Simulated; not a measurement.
Born–Oppenheimer molecular dynamics of C$_{2}$H$_{5}$ClNOP (11 atoms, charge 0, multiplicity 1). It starts at the highest image of a converged band. Of that band: Neighbouring images differ by up to 1.4 eV, so the band resolves the path poorly. A vibrational analysis at the climbing image gives one clearly imaginary mode, 1170i cm⁻¹: a first-order saddle point.

Method: RKS PBE-D4/def2-SVP.

```json
{"ensemble": "NVE (velocity Verlet)", "time step": "0.5 fs", "steps asked": "200", "starting velocities drawn for": "100 K", "seed": "8730"}
```

First frame:

```xyz
11
Properties=species:S:1:pos:R:3
O 1.345 -2.906 -0.054
P 0.362 -2.120 1.046
N 0.226 -0.570 0.218
C -0.620 0.438 0.405
C -0.455 1.692 -0.356
Cl -1.724 1.831 -1.708
H 1.304 -2.461 -0.927
H 1.205 -0.646 0.912
H -1.492 0.347 1.084
H -0.616 2.600 0.256
H 0.530 1.736 -0.855
```

**Question.** What does the run give?

**Answer.** The run went to its last step.

| Item | Value |
| --- | --- |
| steps done | 200 |
| time covered | 100 fs |
| mean temperature over the second half | 769 K |
| spread of the potential energy over the second half | 21.4 meV per atom |
| mean potential energy of the second half above the start | -70.8 meV per atom |

The conserved energy stayed within 0.16 meV per atom of its start (net change -0.022 meV per atom), so the integration is sound. The kinetic energy rose, since the run started high on the potential surface and went downhill. A run of 0.1 ps of so small a system gives no equilibrium averages. The orbitals stay closed-shell, which can raise the energy where a bond breaks towards radicals; this wasn't checked here.

**Question.** What happens to the structure?

**Answer.** Between its relaxed ends the band would form N3–H8 and break P2–H8. These pairs go: N3–H8 1.20 → 1.04 Å, P2–H8 1.70 → 2.18 Å. In the last frame they stand as after the step (other bonds may differ from the relaxed reactants and products). It ends as one piece, C2H5ClNOP. Pairs count as bonded within 1.25 times the sum of covalent radii (0.12 Å more for H–H). This is one draw of velocities; another would differ in detail.

**Question.** How do temperature and energy run in time?

**Answer.** 
```tsv
time (fs)	T (K)	potential energy less start (eV)	conserved less start (meV/atom)
0.0	100	0.000	0.00
8.0	16	0.098	0.04
16.0	116	-0.019	0.02
24.0	585	-0.564	0.03
32.0	858	-0.882	-0.04
40.0	470	-0.431	0.00
48.0	678	-0.672	0.04
56.0	1154	-1.228	-0.16
64.0	441	-0.396	0.06
72.0	821	-0.839	-0.05
80.0	827	-0.846	-0.05
88.0	434	-0.388	0.03
96.0	967	-1.010	-0.08
```

Time of the run: 6.1 min on 2 threads of Intel(R) Xeon(R) Platinum 8488C (Sapphire Rapids) (shared host), peak memory 0.27 GiB.
